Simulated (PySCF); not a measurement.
Compound: 2-butanethiol, C4H10S.
Atom-mapped SMILES: `[CH3:1][CH2:2][C@H:3]([CH3:4])[SH:5]` (hydrogens: H6, H7, H8 on C1; H9, H10 on C2; H11 on C3; H12, H13, H14 on C4; H15 on S5)

Torsions of this conformer, `[CH3:1][CH2:2][C@H:3]([CH3:4])[SH:5]`: C1–C2–C3–C4 -66°, H–S5–C3–C2 65°.

The closed-shell ground state was solved at several levels (PySCF, density fitting, gas phase, non-relativistic). One conformer (not necessarily the lowest) at the GFN2-xTB geometry, without solvent, vibrations or thermal averaging.

```json
{"level": "PBE0/def2-SVPD", "basis functions": "187", "total energy (Eh)": "-556.0812", "HOMO (eV)": "-6.71", "LUMO (eV)": "0.35", "gap (eV)": "7.06", "dipole (D)": "1.89"}
{"level": "PBE0/pcSseg-1", "basis functions": "142", "total energy (Eh)": "-556.2640", "HOMO (eV)": "-6.68", "LUMO (eV)": "0.74", "gap (eV)": "7.42", "dipole (D)": "1.88"}
```

(1) What might CAM-B3LYP/def2-SVPD (187 basis functions) give for the same quantities?

(2) Over all these levels, which gives the widest orbital gap and which the narrowest?

(3) How far do the dipole and the HOMO energy spread over the levels?

Answers

(1) Total energy -556.3235 Eh, HOMO -8.07 eV, LUMO 1.12 eV, gap 9.19 eV, dipole 1.85 D.

(2) CAM-B3LYP/def2-SVPD (range-separated hybrid) has the widest, 9.19 eV, and PBE0/def2-SVPD (global hybrid, 25 % exact exchange) the narrowest, 7.06 eV. The two share the basis. From the narrowest to the widest the HOMO moves by -1.36 eV and the LUMO by +0.77 eV.

(3) The dipole runs from 1.85 to 1.89 D (mean 1.87 D) and the HOMO from -8.07 to -6.68 eV.

Wall-clock times with 15 atoms in the input: PBE0/pcSseg-1 NMR shielding, 13 s on one thread of Arm Neoverse V1; TDDFT PBE0/def2-SVPD, 18 s on one thread of Arm Neoverse V1; TDDFT CAM-B3LYP/def2-SVPD, 26 s on one thread of Arm Neoverse V2. Each time covers all that its run computed. The hosts were shared, so the times are rough.
